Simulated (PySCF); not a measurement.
Molecule: `O=[N+](CCC)[O-]`, C$_{3}$H$_{7}$NO$_{2}$.

Atom-mapped SMILES (the numbers label the heavy atoms): `[CH3:1][CH2:2][CH2:3][N+:4](=[O:5])[O-:6]`; H(Xn) means a hydrogen on atom n.

Geometry PBE0-D3(BJ)/def2-SVP throughout; GIAO in PySCF 2.14.0 with density-fitted response routines, gas phase, one conformer, non-relativistic; equivalent atoms averaged; basis pcSseg-1.

Q: How do the absolute shieldings σ depend on the functional? (ppm; last column core-seconds on 1 thread of an Arm Neoverse V2, shared host)

A: 
```csv
functional,kind,C3,C2,C1,N4,O5/O6,H(C3),H(C2),H(C1),core-s
WP04,global hybrid,92.7,147.9,158.2,-164.2,-362.8,27.59,29.74,30.56,8.2
B97-2,global hybrid,107.7,161.5,170.9,-139.4,-323.4,27.39,29.55,30.38,8.1
BHandHLYP,global hybrid,106.8,162.6,171.5,-183.7,-353.3,27.46,29.61,30.42,8
CAM-B3LYP,range-separated hybrid,103.5,160.6,170.4,-160.9,-339.5,27.34,29.51,30.32,11
wB97X-D,range-separated hybrid,106.8,163.0,172.2,-153.5,-335.2,27.41,29.59,30.39,11
LC-wPBE,range-separated hybrid,111.1,168.7,177.1,-148.6,-323.1,27.41,29.57,30.35,16
```

Q: Which nucleus moves most, in ppm?

A: N4 (nitrogen bonded to C, 2 O): from -183.7 ppm with BHandHLYP to -139.4 ppm with B97-2. The smallest spread is 0.23 ppm, at H(C2). Proton shifts span only some 12 ppm, so a few tenths of a ppm matter as much there as several ppm in carbon.
